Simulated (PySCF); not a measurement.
Species: C₄H₆NP.
Bonds: C1–C2, C2–N3 (aromatic), N3–C4 (aromatic), C4–C5 (aromatic), C5–P6 (aromatic), C2–P6 (aromatic). Hydrogens: H7, H8, H9 on C1; H10 on N3; H11 on C4; H12 on C5.

NICS = −σ at a ghost point: NICS(0) at the centroid of the ring atoms, NICS(1) 1 Å to either side along the normal of their mean plane, zz for the tensor component along that normal. Level: GIAO PBE0/pcSseg-1 (PySCF, non-relativistic, gas phase) on the GFN2-xTB geometry, one conformer.

Ring bond lengths (Å), with Mayer bond orders in brackets: C2–N3 1.355 (1.19), N3–C4 1.356 (1.14), C4–C5 1.360 (1.55), C5–P6 1.761 (1.21), P6–C2 1.728 (1.41).

**Question.** What do the NICS probes read (ppm)?

**Answer.** 
```tsv
ring	type	NICS(0)	NICS(1), two faces	NICS(1)zz, two faces	rms pucker (Å)	centre to ring atoms, mean (Å)
C2–N3–C4–C5–P6	5-membered ring with N and P; formal bonds all aromatic	-12.9	-11.1 / -11.1	-28.2 / -28.3	0.00	1.28
```

**Question.** What can be read from them?

**Answer.** 
- C2–N3–C4–C5–P6: mean NICS(1)zz -28.2 ppm, shielded.

**Question.** How equal are the bonds by HOMA? HOMA = 1 − mean of α(R − Ropt)² over the ring bonds, with Krygowski's 1993 parameters (CC: Ropt 1.388 Å, α 257.7 Å⁻²; CN: Ropt 1.334 Å, α 93.52 Å⁻²; CP: Ropt 1.698 Å, α 118.91 Å⁻²).

**Answer.** 
- C2–N3–C4–C5–P6: HOMA 0.83; the largest term is that of C5–P6, α(R − Ropt)² = 0.47.

**Question.** List the ring angles and the Hirshfeld charges of the ring atoms.

**Answer.** 
- C2–N3–C4–C5–P6: C2 112.3° (-0.016 e), N3 114.4° (-0.055 e), C4 112.5° (-0.033 e), C5 112.1° (-0.151 e), P6 88.6° (-0.016 e); sum 540.0° against 540° for a flat convex ring.

Run time: the PBE0/pcSseg-1 NMR shielding run behind this (12 atoms in its input) took 10 s (wall time) on one thread of Intel Xeon 6975P-C, with a peak memory of 0.67 GiB. The machine was shared with other jobs.
